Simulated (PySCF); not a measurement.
## Structure from NMR data

An unknown has the formula C5H8O. Its calculated NMR data are:

1H NMR (600 MHz, computed): δ 6.81 (m, 1H), 6.10 (ttd, J = 12.6, 2.0, 1.1 Hz, 1H), 5.81 (dtq, J = 12.6, 8.5, 1.5 Hz, 1H), 5.50 (ddd, J = 17.9, 1.9, 1.2 Hz, 1H), 5.44 (dq, J = 11.4, 1.6 Hz, 1H), 4.32 (dd, J = 8.5, 2.0 Hz, 2H), -0.30 (br s, 1H).

13C{1H} NMR (computed): δ 140.6 (CH), 138.8 (CH), 138.2 (CH), 127.1 (CH2), 60.8 (CH2).

Calculated, not measured (PySCF): geometry from PBE0-D3(BJ)/def2-SVP, shieldings: GIAO PBE0/pcSseg-1, couplings computed with B3LYP/pcJ-1 (without the spin–dipole term). No relativistic terms, single conformer, one averaged value for each set of equivalent atoms, no solvent.

Scale: TMS for 1H (σref 31.27), 13C (σref 184.41) (reference shieldings calculated alike).

Problem. Choose the structure that fits.
A. C=C/C=C\CO
B. C=C(C=O)CC
C. CC(=O)C1CC1
D. C1=COCCC1

Solution. A. 

The formula gives 2 degrees of unsaturation (no ring in the answer). 5 carbon signals for 5 carbons: no two carbons are equivalent. Carbon types of the structure: 3 × CH, 2 × CH2, leaving 1 H on heteroatoms. δC 140.6, 138.8, 138.2: alkene CH; an sp2 carbon of a C=C bond. δC 127.1: terminal =CH2 carbon; the olefinic region. δC 60.8: allylic sp3 CH2 bonded to O; pulled downfield by the heteroatom. δH 5.50, 5.44: hydrogen on a terminal =CH2 carbon; olefinic region. δH 4.32: hydrogen on an allylic sp3 CH2 bonded to O; its carbon carries O, which withdraws density. The protons at 6.10 and 5.81 share a coupling of 12.6 Hz (vicinal, cis across C=C). The protons at 5.81 and 4.32 share a coupling of 8.5 Hz (vicinal).

The others: C=C(C=O)CC would give 5 signals for carbon-bound and other non-exchanging H, not 6; CC(=O)C1CC1 would give 4 carbon signals, not 5; C1=COCCC1 would give 5 signals for carbon-bound and other non-exchanging H, not 6.

OH/NH shifts are gas-phase values; hydrogen bonding in solution moves them, usually downfield. Splittings below 1 Hz are ignored in the labels, and close J values are merged. Unscaled 3J(H,H) at this level run about 10 % above measured values. Shifts are as computed. Against solution values, carbons near 30 ppm lie about +2 ppm off and those near 130 ppm about +5 ppm. Of 1211 compounds with measured shifts, 218 miss one by over three times the rms of a fit or turn the order of signals round; such compounds aren't used in these exercises. Couplings across =CH–CH2 type bonds come from one rotamer and its mirror image, and can be 1–2 Hz further off. Couplings to exchangeable protons are dropped.

Wall time of the runs with 14 atoms in the input: PBE0/pcSseg-1 NMR shielding (4 runs), 9 to 19 s each; B3LYP/pcJ-1 indirect spin-spin coupling, 29 s. They ran on one thread of Arm Neoverse V1 or Intel Xeon 6975P-C (where recorded). Each time covers all that its run computed. Some hosts were shared with other jobs, which can slow a run.
